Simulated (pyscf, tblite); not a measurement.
Routes from H₃C–AlH₂ + water (H₂O)

Candidate steps break at most two bonds and form at most two. Each was searched with GFN2-xTB (tblite) first. Structures and frequencies: ωB97X-D3(BJ)/def2-SVP in PySCF. Correlated levels are frozen-core, on RHF or UHF. ΔMP2 is the change of the MP2 total energy from the triple- to the quadruple-zeta basis. Energies: CCSD(T)/def2-TZVPP + ΔMP2(QZVPP), kJ/mol, from the separated reactants, singlet surface; ΔG‡ with ideal gas, 1 atm, RRHO with modes under 100 cm⁻¹ raised to 100, one conformer, R ln 2 for chiral ones without a mode under 150 cm⁻¹.

```tsv
products	type	ΔE‡	ΔE	ΔG‡ 298 K	ΔG‡ 900 K	ν‡ (cm⁻¹)
CH₄ + HO–AlH₂	four-centre exchange	-4.7	-147.9	37.8	132.8	1362i
H₃C–AlH₂ + H₂O	four-centre exchange	326.1	0.0	354.3	441.6	1502i
```

Row 1: On the reactant side the descent ends in an adduct with a Al–O contact, 89.1 kJ/mol under the separated species and 72.8 kJ/mol under the saddle at ωB97X-D3(BJ)/def2-TZVP. Row 2: A hydrogen on Al and one of water's trade places, so the products equal the reactants. On the reactant side the descent ends in an adduct with a Al–O contact (not fully relaxed), 90.9 kJ/mol under the separated species and 454.6 kJ/mol under the saddle at ωB97X-D3(BJ)/def2-TZVP. On the product side the descent ends in an adduct with a Al–O contact (not fully relaxed), 88.2 kJ/mol under the separated species and 451.9 kJ/mol under the saddle at ωB97X-D3(BJ)/def2-TZVP. 

Candidates for which no direct saddle was found, with how the search ended (this doesn't prove that none exists):
- H₃C–OH + AlH₃: search ended on a saddle between other species
- HO–CH₂–AlH₂ + H₂: search ended on a saddle between other species

Plain bond fissions, candidates not yet searched and the loss of H₂ to H₃C–AlH–OH are not listed, and one of them may be faster. Each barrier is that of the saddle found; lower ones may exist. A restricted solution here is unstable towards spin polarisation, so biradical character is likely and single-reference numbers are less safe. The CCSD(T) − MP2 part came from the unnamed code, without density fitting, on the same reference.
